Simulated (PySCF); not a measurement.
Atomic charges against the basis set

Species: C5H6O.
SMILES with atom numbers: `[CH3:1][c:2]1[cH:3][cH:4][o:5][cH:6]1` (hydrogens: H7, H8, H9 on C1; H10 on C3; H11 on C4; H12 on C6)

PBE0 throughout (PySCF), one geometry, spherical d and f functions. Isolated species at its PBE0-D3(BJ)/def2-SVP geometry, gas phase. Atoms taken as equivalent share a column and are averaged. The first 7 of 10 kinds of atom are listed.

Mulliken charges (e):

```csv
basis,functions,C1,C2,C3,C4,O5,C6,H7/H8/H9
STO-3G,36,-0.239,-0.033,-0.128,-0.004,-0.133,-0.009,+0.088
6-31G,66,-0.544,-0.029,-0.193,+0.055,-0.483,+0.061,+0.181
pcSseg-0,66,-0.597,-0.285,-0.246,+0.108,-0.626,+0.163,+0.243
6-31G*,96,-0.602,+0.066,-0.246,+0.052,-0.401,+0.016,+0.189
def2-SVP,114,+0.030,-0.160,-0.078,+0.120,-0.233,+0.080,+0.049
cc-pVDZ,114,-0.002,-0.171,-0.074,+0.113,-0.172,+0.101,+0.055
pcSseg-1,132,-0.130,-0.351,-0.167,+0.167,-0.363,+0.183,+0.127
aug-cc-pVDZ,192,+0.324,+0.241,+0.818,+0.208,-0.524,+0.549,-0.046
"6-311+G(2d,p)",198,-0.870,+0.670,-0.197,+0.059,-0.268,-0.224,+0.155
def2-TZVP,222,-0.389,+0.077,-0.248,+0.013,-0.188,-0.068,+0.133
cc-pVTZ,264,-0.289,+0.043,-0.222,-0.011,-0.132,-0.076,+0.102
IGLO-III,270,-0.434,+0.127,-0.154,+0.046,-0.245,-0.001,+0.126
```

IAO charges (e):

```tsv
basis	functions	C1	C2	C3	C4	O5	C6	H7/H8/H9
STO-3G	36	-0.399	-0.067	-0.200	-0.049	-0.091	-0.051	+0.142
6-31G	66	-0.438	-0.042	-0.230	-0.017	-0.219	-0.036	+0.156
pcSseg-0	66	-0.425	-0.061	-0.228	-0.006	-0.216	-0.020	+0.153
6-31G*	96	-0.419	-0.046	-0.226	+0.009	-0.232	-0.011	+0.148
def2-SVP	114	-0.408	-0.046	-0.227	+0.010	-0.226	-0.011	+0.145
cc-pVDZ	114	-0.419	-0.045	-0.231	+0.006	-0.226	-0.016	+0.148
pcSseg-1	132	-0.416	-0.049	-0.232	+0.006	-0.233	-0.015	+0.149
aug-cc-pVDZ	192	-0.428	-0.045	-0.237	+0.004	-0.235	-0.019	+0.153
6-311+G(2d,p)	198	-0.430	-0.046	-0.236	+0.005	-0.237	-0.018	+0.153
def2-TZVP	222	-0.429	-0.046	-0.236	+0.008	-0.237	-0.016	+0.153
cc-pVTZ	264	-0.431	-0.046	-0.236	+0.007	-0.235	-0.016	+0.153
IGLO-III	270	-0.431	-0.046	-0.237	+0.006	-0.238	-0.018	+0.153
```

Some averages cover members that differ in this geometry, most widely: H7/H8/H9, Mulliken in aug-cc-pVDZ -0.162 to +0.014 e.

Which scheme is steadiest as the basis changes?

Largest range over the bases for any column: IAO 0.15 e, Mulliken 1.19 e. IAO charges move least and Mulliken charges most, counted in e. Without the minimal STO-3G basis the ranges are IAO 0.03, Mulliken 1.19 e.

How much do the charges still move between the two largest bases, cc-pVTZ and IGLO-III?

At most, over all atoms: Mulliken 0.145 e, IAO 0.003 e.

What do the same runs give for the total energy, the frontier levels and the dipole moment?

```json
{"basis": "STO-3G", "energy (Eh)": "-265.6796", "HOMO (eV)": "-4.63", "LUMO (eV)": "3.57", "μ (D)": "0.42"}
{"basis": "6-31G", "energy (Eh)": "-268.9444", "HOMO (eV)": "-6.40", "LUMO (eV)": "0.79", "μ (D)": "1.25"}
{"basis": "pcSseg-0", "energy (Eh)": "-268.4100", "HOMO (eV)": "-6.71", "LUMO (eV)": "0.54", "μ (D)": "1.24"}
{"basis": "6-31G*", "energy (Eh)": "-269.0235", "HOMO (eV)": "-6.18", "LUMO (eV)": "0.93", "μ (D)": "0.83"}
{"basis": "def2-SVP", "energy (Eh)": "-268.8357", "HOMO (eV)": "-6.43", "LUMO (eV)": "0.63", "μ (D)": "0.86"}
{"basis": "cc-pVDZ", "energy (Eh)": "-269.0474", "HOMO (eV)": "-6.31", "LUMO (eV)": "0.73", "μ (D)": "0.78"}
{"basis": "pcSseg-1", "energy (Eh)": "-268.9975", "HOMO (eV)": "-6.50", "LUMO (eV)": "0.49", "μ (D)": "0.92"}
{"basis": "aug-cc-pVDZ", "energy (Eh)": "-269.0615", "HOMO (eV)": "-6.45", "LUMO (eV)": "0.03", "μ (D)": "0.92"}
{"basis": "6-311+G(2d,p)", "energy (Eh)": "-269.1039", "HOMO (eV)": "-6.46", "LUMO (eV)": "0.27", "μ (D)": "0.94"}
{"basis": "def2-TZVP", "energy (Eh)": "-269.1279", "HOMO (eV)": "-6.44", "LUMO (eV)": "0.42", "μ (D)": "0.86"}
{"basis": "cc-pVTZ", "energy (Eh)": "-269.1205", "HOMO (eV)": "-6.41", "LUMO (eV)": "0.50", "μ (D)": "0.83"}
{"basis": "IGLO-III", "energy (Eh)": "-269.1324", "HOMO (eV)": "-6.45", "LUMO (eV)": "0.32", "μ (D)": "0.91"}
```

The dipole is fixed by the density alone, so its range of 0.83 D shows that the density itself changes with the basis, not only its division among atoms.

Timing: 12 timed runs behind this (inputs of 12 atoms) took 2.2 to 43 s of wall time each (median 13 s), on one thread (processor not recorded). Of these: PBE0/STO-3G NMR shielding, 2.2 s; PBE0/pcSseg-0 NMR shielding, 5.3 s; PBE0/def2-SVP NMR shielding, 6.6 s; PBE0/pcSseg-1 NMR shielding, 16 s; PBE0/aug-cc-pVDZ NMR shielding, 25 s; PBE0/cc-pVTZ NMR shielding, 43 s. The times give a sense of scale, and aren't a controlled comparison.
